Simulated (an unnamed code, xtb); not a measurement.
Two isomers of H4N2O2

Structure X is `ONNO`, a singlet and structure Y is `NN(O)O`, a singlet. Both are isolated molecules in the gas phase, relaxed with PBE0-D3(BJ)/def2-SVP; the shapes shown needn't be the lowest conformers.

X (Å):

```xyz
8

N     1.2697   -1.0654    1.7903
N     0.0838   -1.5729    1.3593
O     1.8741   -0.2580    0.7693
O    -0.7467   -0.6059    0.7862
H     2.6766   -0.7447    0.5499
H     1.0532   -0.3874    2.5221
H     0.2813   -2.2823    0.6506
H    -0.1836   -0.1412    0.1436
```

Y (Å):

```yaml
atoms:
  - { symbol: N, position_ang: [-0.5688, -1.6658, 1.0126] }
  - { symbol: N, position_ang: [-0.3659, -1.6294, -0.3543] }
  - { symbol: O, position_ang: [0.6714, -0.7550, -0.6942] }
  - { symbol: O, position_ang: [-1.5261, -1.0670, -0.8745] }
  - { symbol: H, position_ang: [-0.6394, -0.7126, 1.3929] }
  - { symbol: H, position_ang: [0.2486, -2.1151, 1.4172] }
  - { symbol: H, position_ang: [0.3376, 0.1388, -0.4874] }
  - { symbol: H, position_ang: [-1.6196, -1.4943, -1.7344] }
```

Quicker runs give these differences E(Y) − E(X): GFN2-xTB −24.4 kJ/mol; HF/STO-3G −48.4 kJ/mol (at GFN2-xTB geometries); r2SCAN-D4/def2-SVP −10.8 kJ/mol (at GFN2-xTB geometries).

Problem. Estimate E(Y) − E(X) at the level CCSD(T)/def2-TZVP.

Solution. Calculated at CCSD(T)/def2-TZVP: E(Y) − E(X) = −11.4 kJ/mol, so structure Y lies lower.

How the difference moves with the method:

```json
{"level": "GFN2-xTB", "geometry": "GFN2-xTB", "E(Y) − E(X) (kJ/mol)": "−24.4", "departure from the last row (kJ/mol)": "−13.0", "job, with rough time for the two": "optimisation"}
{"level": "HF/STO-3G", "geometry": "GFN2-xTB", "E(Y) − E(X) (kJ/mol)": "−48.4", "departure from the last row (kJ/mol)": "−36.9", "job, with rough time for the two": "single point, 0.2 s"}
{"level": "r2SCAN-D4/def2-SVP", "geometry": "GFN2-xTB", "E(Y) − E(X) (kJ/mol)": "−10.8", "departure from the last row (kJ/mol)": "+0.6", "job, with rough time for the two": "single point, 2.8 s"}
{"level": "PBE0-D3(BJ)/def2-SVP", "geometry": "PBE0-D3(BJ)/def2-SVP", "E(Y) − E(X) (kJ/mol)": "−10.1", "departure from the last row (kJ/mol)": "+1.3", "job, with rough time for the two": "optimisation, 25 s"}
{"level": "HF/def2-TZVP", "geometry": "PBE0-D3(BJ)/def2-SVP", "E(Y) − E(X) (kJ/mol)": "−11.8", "departure from the last row (kJ/mol)": "−0.4", "job, with rough time for the two": "part of the CCSD(T) run"}
{"level": "MP2/def2-TZVP", "geometry": "PBE0-D3(BJ)/def2-SVP", "E(Y) − E(X) (kJ/mol)": "−12.2", "departure from the last row (kJ/mol)": "−0.7", "job, with rough time for the two": "part of the CCSD(T) run"}
{"level": "CCSD(T)/def2-TZVP", "geometry": "PBE0-D3(BJ)/def2-SVP", "E(Y) − E(X) (kJ/mol)": "−11.4", "departure from the last row (kJ/mol)": "", "job, with rough time for the two": "single point, 81 s"}
```

As drawn, both hold the same kinds of bond in the same numbers.

The levels shown agree on the order. The largest departure from CCSD(T)/def2-TZVP is that of HF/STO-3G, 36.9 kJ/mol.

With harmonic frequencies from PBE0-D3(BJ)/def2-SVP (ideal gas, rigid rotor, one conformer each, 298.15 K, 1 atm): the zero-point term adds −5.0 kJ/mol; ΔH is −15.5 and ΔG −17.1 kJ/mol.

The correlated steps freeze 4 core orbitals. Run with the unnamed code, xtb 6.7.1; the last row on 1 thread of Arm Neoverse V2 on a shared host.

Wall-clock times with 8 atoms in the input: unnamed code (10 runs), 0.1 to 59 s each. They ran on one thread of Arm Neoverse V2. The machines were shared, and the unnamed code was a development build.
